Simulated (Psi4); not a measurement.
**SiNH4 (SMILES [NH][SiH3]) at UB3LYP/def2-TZVP**

Aim: the vertical doublet–quartet gap of SiNH4 at UB3LYP/def2-TZVP, from 2 runs. 

The results are computed with Psi4 1.11.

1 further run of the same task is left out (set aside as unsound or not needed).

## (1) The structure to begin with

The species is SiNH4 (6 atoms), meant as a doublet with charge 0. SMILES: `[NH][SiH3]`. Geometry: relaxed at PBE0-D4/def2-TZVP.

Bond lengths: N1–Si2 1.753 Å, N1–H3 1.023 Å, Si2–H4 1.491 Å, Si2–H5 1.491 Å, Si2–H6 1.481 Å. Angles: N1–Si2–H4 110.8°, N1–Si2–H5 109.1°, N1–Si2–H6 109.3°, Si2–N1–H3 111.9°, H4–Si2–H5 108.6°, H4–Si2–H6 109.5°, H5–Si2–H6 109.5°.

## (2) A single-point energy at UB3LYP/def2-TZVP

The input, input.json:

```json
{
  "schema_name": "qcschema_input",
  "schema_version": 1,
  "molecule": {
    "schema_name": "qcschema_molecule",
    "schema_version": 2,
    "symbols": ["N", "Si", "H", "H", "H", "H"],
    "geometry": [1.11890684, -1.57829926, 1.71870591, -0.38493721, 0.6568688, -0.20786987, 1.74383927, -3.10047365, 0.70430093, -2.47667506, -0.53346968, -1.67335248, 1.49193878, 1.72305228, -2.01992825, -1.41370411, 2.71137904, 1.39121637],
    "molecular_charge": 0,
    "molecular_multiplicity": 2,
    "fix_symmetry": "c1"
  },
  "driver": "energy",
  "model": {
    "method": "b3lyp",
    "basis": "def2-TZVP"
  },
  "keywords": {
    "reference": "uks",
    "puream": true,
    "e_convergence": 1e-09,
    "d_convergence": 1e-08,
    "scf_type": "pk",
    "dft_radial_points": 99,
    "dft_spherical_points": 590,
    "maxiter": 100,
    "scf_properties": ["DIPOLE", "WIBERG_LOWDIN_INDICES", "QUADRUPOLE"]
  }
}
```

Run with:

```sh
$ psi4 --qcschema input.json -n 1 --memory 2200MB
```

stdout:

```text
[...]
  Running in c1 symmetry.
[...]
  Nuclear repulsion =   56.674425183042295
[...]
  Multiplicity = 2
[...]
  Nalpha       = 13
  Nbeta        = 12
[...]
    Number of basis functions: 92
[...]
   @UKS iter   1:  -346.38275692870963   -3.08137e-01   8.20644e-03 DIIS/ADIIS
[...]
   @UKS iter  14:  -346.64521285485569   -1.03455e-11   6.88971e-09 DIIS
[...]
   @S^2 Observed:                7.537210256E-01
[...]
    Orbital Energies [Eh]
    ---------------------
    Alpha Occupied:
       1A    -66.121825     2A    -14.341895     3A     -5.284165
       4A     -3.642432     5A     -3.641883     6A     -3.641262
       7A     -0.846610     8A     -0.544930     9A     -0.437823
      10A     -0.384820    11A     -0.362248    12A     -0.310795
      13A     -0.304889
    Alpha Virtual:
      14A     -0.001709    15A      0.049216    16A      0.054615
      17A      0.060083    18A      0.074738    19A      0.154710
      20A      0.160684    21A      0.214208    22A      0.227145
      23A      0.230560    24A      0.251456    25A      0.286430
[...]
  @UKS Final Energy:  -346.64521285485569
   => Energetics <=
    Nuclear Repulsion Energy =             56.6744251830422954
    One-Electron Energy =                -590.4547346780443604
    Two-Electron Energy =                 210.7831130873190659
    DFT Exchange-Correlation Energy =     -23.6480164471727434
    Empirical Dispersion Energy =           0.0000000000000000
    VV10 Nonlocal Energy =                  0.0000000000000000
    Total Energy =                       -346.6452128548556857
[...]
 Multipole Moments:
 ------------------------------------------------------------------------------------
     Multipole            Electronic (a.u.)      Nuclear  (a.u.)        Total (a.u.)
 ------------------------------------------------------------------------------------
 L = 1.  Multiply by 2.5417464519 to convert [e a0] to [Debye]
 Dipole X            :          0.4964770           -0.5146409           -0.0181639
 Dipole Y            :         -0.6840824            0.5335579           -0.1505244
 Dipole Z            :          0.9758497           -1.5189854           -0.5431357
 Magnitude           :                                                    0.5639007
 L = 2.  Multiply by 1.3450342976 to convert [e a0^2] to [Debye ang]
 Quadrupole XX       :        -40.0506919           24.1201031          -15.9305888
 Quadrupole XY       :         20.6473687          -21.1853882           -0.5380195
[...]
```

The result, in JSON:

```text
{
 "driver": "energy",
 "model": {
  "method": "b3lyp",
  "basis": "def2-TZVP"
 },
 "success": true,
 "return_result": -346.6452128548557,
 "properties": {
  "calcinfo_nbasis": 92,
  "calcinfo_nmo": 92,
  "calcinfo_nalpha": 13,
  "calcinfo_nbeta": 12,
  "calcinfo_natom": 6,
  "nuclear_repulsion_energy": 56.674425183042295,
  "return_energy": -346.6452128548557,
  "scf_one_electron_energy": -590.4547346780444,
  "scf_two_electron_energy": 210.78311308731907,
  "scf_xc_energy": -23.648016447172743,
  "scf_dipole_moment": [-0.01816388089061044, -0.15052442361957075, -0.543135749876476],
  "scf_total_energy": -346.6452128548557,
  "scf_iterations": 14
 }
}
```

It took 25 s on 1 thread of AMD EPYC 7R43 (Zen 3), shared host; peak memory 1.1 GiB.

## (3) The quartet: energy and forces at UB3LYP/def2-TZVP

The input, h4nsi.dat:

```
memory 2.2 GB

molecule {
  0 4
  N      0.592100    -0.835200     0.909500
  Si    -0.203700     0.347600    -0.110000
  H      0.922800    -1.640700     0.372700
  H     -1.310600    -0.282300    -0.885500
  H      0.789500     0.911800    -1.068900
  H     -0.748100     1.434800     0.736200
  symmetry c1
  no_reorient
  no_com
}

set reference uks
set puream true
set e_convergence 1e-09
set d_convergence 1e-08
set scf_type pk
set dft_radial_points 99
set dft_spherical_points 590
set maxiter 100

e, wfn = gradient('b3lyp/def2-TZVP', return_wfn=True)
```

Run with:

```sh
$ psi4 -i h4nsi.dat -o h4nsi.out -n 1
```

h4nsi.out, cut to the lines that bear on the results:

```text
[...]
  Running in c1 symmetry.
[...]
  Nuclear repulsion =   56.674425113493072
[...]
  Multiplicity = 4
[...]
  Nalpha       = 14
  Nbeta        = 11
[...]
    Number of basis functions: 92
[...]
   @UKS iter   1:  -346.19153812142326   -1.16918e-01   7.22123e-03 DIIS/ADIIS
[...]
   @UKS iter  16:  -346.41043459367461   -3.52429e-12   5.02463e-09 DIIS
[...]
   @S^2 Observed:                3.760305755E+00
[...]
  @UKS Final Energy:  -346.41043459367461
   => Energetics <=
    Nuclear Repulsion Energy =             56.6744251134930721
    One-Electron Energy =                -589.1206417316714123
    Two-Electron Energy =                 209.5944938996282758
    DFT Exchange-Correlation Energy =     -23.5587118751244908
    Empirical Dispersion Energy =           0.0000000000000000
    VV10 Nonlocal Energy =                  0.0000000000000000
    Total Energy =                       -346.4104345936746085
[...]
 Multipole Moments:
 ------------------------------------------------------------------------------------
     Multipole            Electronic (a.u.)      Nuclear  (a.u.)        Total (a.u.)
 ------------------------------------------------------------------------------------
 L = 1.  Multiply by 2.5417464519 to convert [e a0] to [Debye]
 Dipole X            :         -1.6236110            1.7886258            0.1650148
 Dipole Y            :          0.8284001           -1.0514436           -0.2230435
 Dipole Z            :         -7.2281378            7.5229997            0.2948619
 Magnitude           :                                                    0.4048726
[...]
  -Total Gradient:
     Atom            X                  Y                   Z
    ------   -----------------  -----------------  -----------------
       1        0.000570379158    -0.002252474359    -0.005783029841
       2        0.033527089865    -0.059157359904     0.018581057554
       3       -0.022992542743     0.042754823281    -0.000352296697
       4       -0.001454744287     0.010201754193    -0.005837937457
       5       -0.008128855490     0.006009928097    -0.005165368869
       6       -0.001521593634     0.002443683946    -0.001442939368
[...]
```

Run time: 35 s. Hardware: 1 thread of AMD EPYC 7R43 (Zen 3), shared host; peak memory 1.1 GiB.

## (4) Outcome

Level: UB3LYP/def2-TZVP.

```
                                        quantity          value
                           doublet: total energy  -346.64521 Eh
                          doublet: dipole moment         1.43 D
     doublet: HOMO energy (highest over α and β)       -7.79 eV
      doublet: LUMO energy (lowest over α and β)       -3.89 eV
                                   doublet: ⟨S²⟩          0.754
                           quartet: total energy  -346.41043 Eh
                          quartet: dipole moment         1.03 D
     quartet: HOMO energy (highest over α and β)       -2.09 eV
                                   quartet: ⟨S²⟩          3.760
               quartet: largest force on an atom     3.625 eV/Å
vertical energy of the quartet above the doublet       6.389 eV
```

In words: At this shape the quartet lies 6.39 eV (616 kJ/mol) above the doublet.
